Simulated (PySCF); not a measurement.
The scaffold NC-X carries different groups X. Isolated molecules, 0 K electronic values unless said otherwise. One relaxed conformer stands for each flexible species; it need not be the lowest. Strings in code marks are SMILES.

Computed with PySCF with PBE-D3(BJ)/def2-TZVP // B3LYP-D3(BJ)/def2-TZVP. Excitations are Tamm–Dancoff values on a coarser integration grid. The basis has no diffuse functions, so Rydberg states are missing or too high.

A: X = mercapto (`N#CS`)
B: X = siloxy (`N#CO[SiH3]`)
C: X = thioformyl
D: X = vinyl (`C=CC#N`)
E: X = methoxy
F: X = dimethylamino

### Question
A design calls for the highest S1 excitation (TDA) in this set. Which member fits?

### Answer
E (6.68 eV); next is D (5.76 eV).
